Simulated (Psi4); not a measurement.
# C2H3F3 (1,1,2-trifluoroethane) at wB97X/def2-SVP

Aim: the vertical singlet–triplet gap of C2H3F3 (1,1,2-trifluoroethane) at wB97X/def2-SVP, from 2 runs. 

Program for the calculation: Psi4 1.11.

3 further runs of the same task are left out: 3 set aside as unsound or not needed.

### 1 Starting point

C2H3F3: 8 atoms, total charge 0, spin state singlet. As SMILES, `FCC(F)F`. Geometry: relaxed at PBE0-D4/def2-TZVP. This is one conformer, not always the lowest.

Bond lengths: F1–C2 1.372 Å, C2–C3 1.509 Å, C3–F4 1.352 Å, C3–F5 1.356 Å, C2–H6 1.093 Å, C2–H7 1.093 Å, C3–H8 1.095 Å. Some angles: F1–C2–C3 109.3°, C2–C3–F4 110.4°, C2–C3–F5 108.3°, F4–C3–F5 107.9°, F1–C2–H6 109.4°, F1–C2–H7 109.2°, C3–C2–H6 109.5°, C3–C2–H7 109.4°, C2–C3–H8 113.0°, F4–C3–H8 108.2°.

### 2 Energy and gradient at wB97X/def2-SVP

Input file input.json:

```json
{
 "schema_name": "qcschema_input",
 "schema_version": 1,
 "molecule": {
  "schema_name": "qcschema_molecule",
  "schema_version": 2,
  "symbols": ["F", "C", "C", "F", "F", "H", "H", "H"],
  "geometry": [-2.15957902, -1.28690349, 2.19794046, -0.35564646, 0.36868557, 1.34510706, 0.32673365, -0.28799426, -1.34416219, 1.55751227, -2.52429616, -1.42957781, 1.91183592, 1.51858391, -2.23403422, 1.32602082, 0.22468844, 2.53695732, -1.11210382, 2.2894032, 1.41219233, -1.32054062, -0.41007057, -2.58986965],
  "molecular_charge": 0,
  "molecular_multiplicity": 1,
  "fix_symmetry": "c1"
 },
 "driver": "gradient",
 "model": {
  "method": "wb97x",
  "basis": "def2-SVP"
 },
 "keywords": {
  "puream": true,
  "e_convergence": 1e-09,
  "d_convergence": 1e-08,
  "scf_type": "pk",
  "dft_radial_points": 99,
  "dft_spherical_points": 590,
  "scf_properties": ["DIPOLE", "WIBERG_LOWDIN_INDICES", "MAYER_INDICES"]
 }
}
```

Run with:

```bash
$ psi4 --qcschema input.json -n 1 --memory 1600MB
```

stdout:

```text
[...]
  Running in c1 symmetry.
[...]
  Nuclear repulsion =  191.359785649963328
[...]
  Multiplicity = 1
[...]
  Nalpha       = 21
  Nbeta        = 21
[...]
    Number of basis functions: 85
[...]
   @RKS iter   1:  -377.09319462903591   -4.41030e-01   4.90176e-03 DIIS/ADIIS
[...]
   @RKS iter  12:  -377.15931899691878   -3.46745e-12   4.45785e-09 DIIS
[...]
    Orbital Energies [Eh]
    ---------------------
    Doubly Occupied:
       1A    -24.764522     2A    -24.760063     3A    -24.745121
       4A    -10.437349     5A    -10.363762     6A     -1.373501
       7A     -1.317246     8A     -1.307241     9A     -0.897889
      10A     -0.778397    11A     -0.688991    12A     -0.674669
      13A     -0.658565    14A     -0.613331    15A     -0.606432
      16A     -0.547517    17A     -0.541367    18A     -0.517390
      19A     -0.504258    20A     -0.468447    21A     -0.442617
[...]
  @RKS Final Energy:  -377.15931899691878
   => Energetics <=
    Nuclear Repulsion Energy =            191.3597856499633281
    One-Electron Energy =                -902.2221201897070841
    Two-Electron Energy =                 364.7652019973895676
    DFT Exchange-Correlation Energy =     -31.0621864545645998
    Empirical Dispersion Energy =           0.0000000000000000
    VV10 Nonlocal Energy =                  0.0000000000000000
    Total Energy =                       -377.1593189969187847
[...]
 Multipole Moments:
 ------------------------------------------------------------------------------------
     Multipole            Electronic (a.u.)      Nuclear  (a.u.)        Total (a.u.)
 ------------------------------------------------------------------------------------
 L = 1.  Multiply by 2.5417464519 to convert [e a0] to [Debye]
 Dipole X            :          0.9727849           -1.2002167           -0.2274318
 Dipole Y            :         -1.6450148            2.1837562            0.5387414
 Dipole Z            :         -1.3264828            1.4030447            0.0765620
 Magnitude           :                                                    0.5897705
[...]
  -Total Gradient:
     Atom            X                  Y                   Z
    ------   -----------------  -----------------  -----------------
       1       -0.001050899789    -0.000446022770     0.001121141476
       2        0.006226809582     0.006865005428     0.000864149605
       3       -0.007946929486     0.000544018073    -0.000598754366
       4        0.000963456660    -0.000589270066    -0.001156767212
       5        0.000915034183    -0.000127403873    -0.000826064960
       6       -0.005414400258    -0.000402704418    -0.002245978334
       7        0.000923592903    -0.005827834820     0.000154810906
       8        0.005382975293    -0.000038237811     0.002692985019
[...]
```

The result, in JSON:

```text
{
 "driver": "gradient",
 "model": {
  "method": "wb97x",
  "basis": "def2-SVP"
 },
 "success": true,
 "return_result": [-0.001050899788991394, -0.00044602277008168323, 0.0011211414756199523, 0.006226809582004882, 0.006865005427658444, 0.0008641496046800697, -0.007946929486222873, 0.0005440180733122073, -0.0005987543655116764, 0.0009634566600297823, -0.0005892700660220518, -0.0011567672117862617, 0.0009150341828650099, -0.0001274038730068594, -0.0008260649598997166, -0.00541440025846357, -0.00040270441774280415, -0.0022459783339154465, 0.0009235929026174955, -0.005827834820062355, 0.00015481090644889773, 0.005382975292638814, -3.8237810587838164e-05, 0.002692985018990457],
 "properties": {
  "calcinfo_nbasis": 85,
  "calcinfo_nmo": 85,
  "calcinfo_nalpha": 21,
  "calcinfo_nbeta": 21,
  "calcinfo_natom": 8,
  "nuclear_repulsion_energy": 191.35978564996333,
  "return_energy": -377.1593189969188,
  "return_gradient": [-0.001050899788991394, -0.00044602277008168323, 0.0011211414756199523, 0.006226809582004882, 0.006865005427658444, 0.0008641496046800697, -0.007946929486222873, 0.0005440180733122073, -0.0005987543655116764, 0.0009634566600297823, -0.0005892700660220518, -0.0011567672117862617, 0.0009150341828650099, -0.0001274038730068594, -0.0008260649598997166, -0.00541440025846357, -0.00040270441774280415, -0.0022459783339154465, 0.0009235929026174955, -0.005827834820062355, 0.00015481090644889773, 0.005382975292638814, -3.8237810587838164e-05, 0.002692985018990457],
  "scf_one_electron_energy": -902.2221201897071,
  "scf_two_electron_energy": 364.76520199738957,
  "scf_xc_energy": -31.0621864545646,
  "scf_dipole_moment": [-0.22743176666825882, 0.5387414228470577, 0.07656197685930799],
  "scf_total_energy": -377.1593189969188,
  "scf_total_gradient": [-0.001050899788991394, -0.00044602277008168323, 0.0011211414756199523, 0.006226809582004882, 0.006865005427658444, 0.0008641496046800697, -0.007946929486222873, 0.0005440180733122073, -0.0005987543655116764, 0.0009634566600297823, -0.0005892700660220518, -0.0011567672117862617, 0.0009150341828650099, -0.0001274038730068594, -0.0008260649598997166, -0.00541440025846357, -0.00040270441774280415, -0.0022459783339154465, 0.0009235929026174955, -0.005827834820062355, 0.00015481090644889773, 0.005382975292638814, -3.8237810587838164e-05, 0.002692985018990457],
  "scf_iterations": 12
 }
}
```

Wall time 28 s (1 thread of Intel Xeon at 2.70GHz, shared host); peak memory 0.84 GiB.

### 3 The triplet: the energy at U-wB97X/def2-SVP

Input file c2h3f3.xyz:

```xyz
8
C2H3F3
F     -1.142800    -0.681000     1.163100
C     -0.188200     0.195100     0.711800
C      0.172900    -0.152400    -0.711300
F      0.824200    -1.335800    -0.756500
F      1.011700     0.803600    -1.182200
H      0.701700     0.118900     1.342500
H     -0.588500     1.211500     0.747300
H     -0.698800    -0.217000    -1.370500
```

Input file run.py:

```python
import psi4

psi4.set_memory(1600000000)
psi4.set_num_threads(1)
psi4.core.set_output_file('c2h3f3.out', False)

with open('c2h3f3.xyz') as f:
    atoms = ''.join(f.readlines()[2:])
geom = psi4.geometry('0 3\n' + atoms + 'symmetry c1')

psi4.set_options({
    'reference': 'uks',
    'puream': True,
    'e_convergence': 1e-09,
    'd_convergence': 1e-08,
    'scf_type': 'pk',
    'dft_radial_points': 99,
    'dft_spherical_points': 590,
    'maxiter': 100,
})

E, wfn = psi4.energy("wb97x/def2-SVP", return_wfn=True)
psi4.oeprop(wfn, "QUADRUPOLE", "LOWDIN_CHARGES", "MAYER_INDICES")
print(f'total energy {E:.8f} hartree = {E * 27.211386:.5f} eV')
```

Run with:

```bash
$ python run.py
```

c2h3f3.out:

```text
[...]
  Running in c1 symmetry.
[...]
  Nuclear repulsion =  191.359785586364609
[...]
  Multiplicity = 3
[...]
  Nalpha       = 22
  Nbeta        = 20
[...]
    Number of basis functions: 85
[...]
   @UKS iter   1:  -376.71498665474940   -6.28224e-02   5.20194e-03 ADIIS/DIIS
[...]
   @UKS iter  26:  -376.80909293586421   -1.43245e-11   7.00385e-09 DIIS
[...]
   @S^2 Observed:                2.004798189E+00
[...]
    Orbital Energies [Eh]
    ---------------------
    Alpha Occupied:
       1A    -24.791256     2A    -24.774135     3A    -24.765411
       4A    -10.463591     5A    -10.367231     6A     -1.395784
       7A     -1.342878     8A     -1.330268     9A     -0.931198
      10A     -0.797747    11A     -0.712093    12A     -0.700819
      13A     -0.687208    14A     -0.640086    15A     -0.621056
      16A     -0.577687    17A     -0.569739    18A     -0.538857
      19A     -0.532522    20A     -0.482949    21A     -0.479343
      22A     -0.101372
    Alpha Virtual:
      23A      0.160390    24A      0.176571    25A      0.208649
[...]
  @UKS Final Energy:  -376.80909293586421
   => Energetics <=
    Nuclear Repulsion Energy =            191.3597855863646089
    One-Electron Energy =                -901.4137705075737586
    Two-Electron Energy =                 364.2532819665633497
    DFT Exchange-Correlation Energy =     -31.0083899812184178
    Empirical Dispersion Energy =           0.0000000000000000
    VV10 Nonlocal Energy =                  0.0000000000000000
    Total Energy =                       -376.8090929358642143
[...]
 Multipole Moments:
 ------------------------------------------------------------------------------------
     Multipole            Electronic (a.u.)      Nuclear  (a.u.)        Total (a.u.)
 ------------------------------------------------------------------------------------
 L = 1.  Multiply by 2.5417464519 to convert [e a0] to [Debye]
 Dipole X            :          1.0555146           -1.2002167           -0.1447021
 Dipole Y            :         -1.8814654            2.1837562            0.3022909
 Dipole Z            :         -1.5084913            1.4030447           -0.1054465
 Magnitude           :                                                    0.3513366
 L = 2.  Multiply by 1.3450342976 to convert [e a0^2] to [Debye ang]
 Quadrupole XX       :       -121.6357010          100.2464383          -21.3892628
 Quadrupole XY       :        -17.9184135           17.1518645           -0.7665490
[...]
```

Standard output:

```text
total energy -376.80909294 hartree = -10253.49768 eV
```

Run time: 56 s. Hardware: 1 thread of Intel Xeon at 2.70GHz, shared host; peak memory 0.83 GiB.

### 4 Summary of results

Level: wB97X/def2-SVP.

| quantity | value |
| --- | --- |
| singlet: total energy | -377.15932 Eh |
| singlet: dipole moment | 1.50 D |
| singlet: HOMO energy | -12.04 eV |
| singlet: LUMO energy | 4.41 eV |
| singlet: HOMO–LUMO gap | 16.45 eV |
| singlet: largest force on an atom | 0.479 eV/Å |
| triplet: total energy | -376.80909 Eh |
| triplet: dipole moment | 0.89 D |
| triplet: HOMO energy (highest over α and β) | -2.76 eV |
| triplet: ⟨S²⟩ | 2.005 |
| vertical energy of the triplet above the singlet | 9.530 eV |

In words: At this shape the triplet lies 9.53 eV (220 kcal/mol) above the singlet. The largest force (singlet) is 0.48 eV/Å: the shape isn't a stationary point for this species at this level.
